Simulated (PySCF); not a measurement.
How PBE and CAM-B3LYP compare on the HOMO–LUMO gap of the Kohn–Sham levels of organic and small non-metal molecules.

Values in eV, from PySCF. Where two bases are given, the first is that of PBE. CAM-B3LYP is a level with its own limits.

```tsv
system	basis	PBE	CAM-B3LYP	PBE − CAM-B3LYP
acetic acid singlet	def2-TZVP	5.52	11.09	-5.58
C=Cc1ccc(C(=O)O)cc1 singlet	def2-SVP	3.38	7.32	-3.94
cyclazine singlet	def2-SVP	1.19	4.55	-3.35
octasulfur singlet	def2-TZVP	2.32	6.65	-4.34
CCc1ccc(C#N)s1 singlet	def2-TZVP	3.68	7.69	-4.01
COc1ccc(SC)s1 singlet	def2-SVP	3.51	7.70	-4.19
c1ccc2occc2c1 singlet	def2-TZVP	4.05	8.03	-3.98
c1ccc(-c2cccs2)cc1 singlet	def2-SVP	3.28	7.11	-3.83
Fc1cccc(F)c1-c1cc2sccc2s1 singlet	def2-SVP	2.89	6.49	-3.60
c1coc(Oc2ccsc2)c1 singlet	def2-SVP	3.67	7.97	-4.30
Cc1ccc(-c2c(F)cccc2F)s1 singlet	def2-SVP	3.23	7.05	-3.82
CCc1ccc(O)s1 singlet	def2-TZVP	3.79	8.05	-4.26
N#Cc1ccccc1-c1ccccc1 singlet	def2-SVP	3.74	7.69	-3.94
COc1cccc(C#N)c1 singlet	def2-SVP	3.71	7.87	-4.16
```

The mean difference from CAM-B3LYP is -4.09 eV (median -4.00) and the mean absolute one 4.09 eV (median 4.00); PBE lies above in 0 and below in 14 of 14 cases. It is closest for cyclazine singlet (-3.35), Fc1cccc(F)c1-c1cc2sccc2s1 singlet (-3.60), Cc1ccc(-c2c(F)cccc2F)s1 singlet (-3.82) and furthest off for acetic acid singlet (-5.58), octasulfur singlet (-4.34), c1coc(Oc2ccsc2)c1 singlet (-4.30).
